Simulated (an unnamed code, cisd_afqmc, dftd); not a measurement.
System: C$_{2}$H$_{4}$, charge 0, singlet. C2H4 (ethene, SMILES C=C).
B3LYP-D3(BJ)/def2-TZVP minimum from the unnamed code:
```xyz
6

C     -0.0012    -0.0058     0.6623
C      0.0012     0.0058    -0.6623
H      0.0167     0.9104     1.2401
H     -0.0212    -0.9321     1.2238
H      0.0212     0.9321    -1.2238
H     -0.0167    -0.9104    -1.2401
```
Charge 0, spin multiplicity 1.

Property: enthalpy of formation at 298 K (by atomisation, with harmonic B3LYP-D3(BJ) thermal terms and the atoms' measured values of the G2/97 table; no spin-orbit terms), in kJ/mol. UHF or UKS for unpaired electrons; spin-orbit terms are left out. Cores are frozen in correlated methods. Rows without X2C or -DK are non-relativistic. AFQMC/CISD: phaseless, guided by CISD from CCSD amplitudes; bars are statistical, one sigma. Outlying blocks are dropped, and bars are widened where a walk drifts. Over all cases where full CI ran beside it in this data, AFQMC minus full CI had a median of +0.1 mEh and passed +0.4 mEh in a tenth of the cases. CBS(X,Y): correlation extrapolated as X^-3, Hartree-Fock from the larger set (Q,5: extrapolated as (X+1)exp(-9√X)). A bracket is a step between two methods taken in the basis named. Functionals run without relativity, which enters their misses. Double hybrids freeze cores in their MP2 part. '+ core + X2C': CCSD(T) terms for core correlation (cc-pwCVTZ) and scalar relativity (cc-pVTZ-DK). Where a partner has so few electrons that a lower coupled-cluster level is exact, that level stands in.

Measured: 12.6 kcal/mol, 52.6 kJ/mol (Active Thermochemical Tables 1.112 (ions: stationary electron), as tabulated in the package chemicals); atomic spin-orbit terms, which the calculations lack, would raise the computed values.

| level | program | enthalpy of formation at 298 K (kJ/mol) | error against that value |
|---|---|---|---|
| HF/cc-pVQZ | unnamed code | 618.7 | 566.1 |
| B2PLYP-D3(BJ)/def2-TZVPD | unnamed code + dftd3 | 74.9 | 22.3 |
| B2GP-PLYP-D3(BJ)/def2-TZVPD | unnamed code + dftd3 | 84.2 | 31.6 |
| CCSD(T)/CBS(cc-pVQZ,cc-pV5Z) | unnamed code | 61.7 | 9.1 |
| CCSDT(Q)/cc-pVDZ | unnamed code | 214.3 | 161.7 |
| CCSDT(Q)/cc-pVTZ | unnamed code | 106.5 | 53.9 |
| CCSDTQ/cc-pVDZ | unnamed code | 214.4 | 161.8 |
| AFQMC/CISD/cc-pVDZ | cisd_afqmc | 215.1 ± 1.1 | 162.5 |
| CCSD(T)/CBS(cc-pVQZ,cc-pV5Z) + [CCSDTQ - CCSD(T)]/cc-pVDZ + core + X2C | unnamed code | 52.3 | -0.3 |
| CCSD(T)/CBS(cc-pVQZ,cc-pV5Z) + [CCSDT(Q) - CCSD(T)]/cc-pVTZ + [CCSDTQ - CCSDT(Q)]/cc-pVDZ + core + X2C | unnamed code | 53.5 | 0.9 |
